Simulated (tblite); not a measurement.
Tetramethylhydrazine, C₄H₁₂N₂.
Atom-mapped SMILES: `[CH3:1][N:2]([CH3:3])[N:4]([CH3:5])[CH3:6]` (hydrogens: H7, H8, H9 on C1; H10, H11, H12 on C3; H13, H14, H15 on C5; H16, H17, H18 on C6)

Computed with GFN2-xTB (tblite), gas phase: L-BFGS steps from a force-field or distance-geometry start until the largest atomic force falls under 0.01 eV/Å.

Step 4: E = -557.7459 eV
```
atom  x, y, z in Å  |  force x, y, z in eV/Å
C1      0.9551   -1.0512   -0.7876    0.063  -0.203   0.031
N2      0.6375    0.3144   -0.4174    0.099   0.024  -0.317
C3      1.7016    0.9140    0.3531    0.150  -0.037   0.171
N4     -0.6157    0.5102    0.1977   -0.221   0.222   0.046
C5     -1.6634    0.6992   -0.7887    0.006  -0.136  -0.023
C6     -0.9944   -0.4714    1.1947   -0.083  -0.106  -0.011
H7      1.8553   -1.0672   -1.3998    0.008   0.160  -0.016
H8      1.1355   -1.6961    0.0843    0.035  -0.071   0.029
H9      0.1513   -1.4847   -1.3781   -0.111   0.065  -0.012
H10     1.4751    1.9567    0.5430   -0.167   0.104   0.002
H11     2.6373    0.8660   -0.2038   -0.096  -0.051  -0.109
H12     1.8629    0.4115    1.3160    0.034  -0.026   0.109
H13    -2.5872    0.9851   -0.2894    0.044   0.002   0.128
H14    -1.3867    1.4987   -1.4673    0.174   0.040  -0.039
H15    -1.8667   -0.2076   -1.3765   -0.002  -0.020  -0.032
H16    -0.2071   -0.5830    1.9309    0.192   0.032   0.079
H17    -1.8861   -0.1331    1.7144   -0.069   0.150  -0.009
H18    -1.2129   -1.4551    0.7629   -0.057  -0.147  -0.028
```

Step 5: E = -557.7567 eV
```
atom  x, y, z in Å  |  force x, y, z in eV/Å
C1      0.9550   -1.0525   -0.7844    0.016  -0.133  -0.028
N2      0.6375    0.3116   -0.4172    0.061   0.083  -0.187
C3      1.6997    0.9110    0.3571    0.041   0.041   0.069
N4     -0.6187    0.5093    0.1971   -0.016   0.130   0.038
C5     -1.6587    0.6930   -0.7892   -0.085   0.041  -0.072
C6     -0.9951   -0.4728    1.1918   -0.015  -0.058   0.070
H7      1.8536   -1.0543   -1.3965    0.033   0.084  -0.055
H8      1.1374   -1.6983    0.0838    0.040  -0.101   0.064
H9      0.1460   -1.4761   -1.3742   -0.078   0.004  -0.033
H10     1.4629    1.9543    0.5404   -0.100   0.052   0.021
H11     2.6269    0.8595   -0.2093   -0.004  -0.007  -0.092
H12     1.8652    0.4107    1.3182    0.026  -0.041   0.141
H13    -2.5766    0.9825   -0.2814   -0.008   0.013   0.070
H14    -1.3752    1.4972   -1.4626    0.114  -0.018  -0.037
H15    -1.8685   -0.2101   -1.3780    0.008  -0.049  -0.050
H16    -0.1995   -0.5782    1.9238    0.085   0.013   0.061
H17    -1.8858   -0.1232    1.7056   -0.059   0.090   0.048
H18    -1.2149   -1.4573    0.7635   -0.058  -0.143  -0.028
```

**Question.** Estimate the geometry and energy of step 6. (The exact step hangs on the optimiser's Hessian estimate; all steps are aligned on step 5, rigid shifts and turns removed.)

**Answer.** E = -557.7612 eV, largest force 0.124 eV/Å
```
atom  x, y, z in Å  |  force x, y, z in eV/Å
C1      0.9552   -1.0553   -0.7834   -0.011  -0.031  -0.040
N2      0.6383    0.3119   -0.4202    0.024   0.054  -0.034
C3      1.6996    0.9104    0.3599   -0.021   0.049  -0.001
N4     -0.6200    0.5110    0.1973    0.063   0.012   0.005
C5     -1.6581    0.6910   -0.7907   -0.069   0.091  -0.049
C6     -0.9957   -0.4744    1.1917    0.020  -0.008   0.064
H7      1.8535   -1.0472   -1.3962    0.023   0.029  -0.059
H8      1.1390   -1.7012    0.0847    0.032  -0.081   0.040
H9      0.1423   -1.4723   -1.3732   -0.038  -0.024  -0.027
H10     1.4559    1.9542    0.5396   -0.052   0.002   0.030
H11     2.6224    0.8567   -0.2133    0.023   0.022  -0.051
H12     1.8666    0.4097    1.3217    0.011  -0.022   0.094
H13    -2.5723    0.9816   -0.2767   -0.030   0.019   0.023
H14    -1.3681    1.4963   -1.4613    0.068  -0.042  -0.036
H15    -1.8691   -0.2119   -1.3795    0.012  -0.036  -0.039
H16    -0.1948   -0.5759    1.9218    0.003   0.000   0.028
H17    -1.8867   -0.1174    1.7027   -0.015   0.038   0.053
H18    -1.2168   -1.4608    0.7633   -0.043  -0.073   0.001
```

The energy changes by -0.0045 eV. The first-order estimate −F·Δx gives -0.0070 eV and the mean of the old and new forces, exact on a quadratic surface, -0.0045 eV. The step makes an angle of 50° with the force vector and moves no atom by more than 0.007 Å.

What follows is the cost of the whole relaxation. The run took 0.49 s wall on one thread of an Arm Neoverse N1 (shared host).
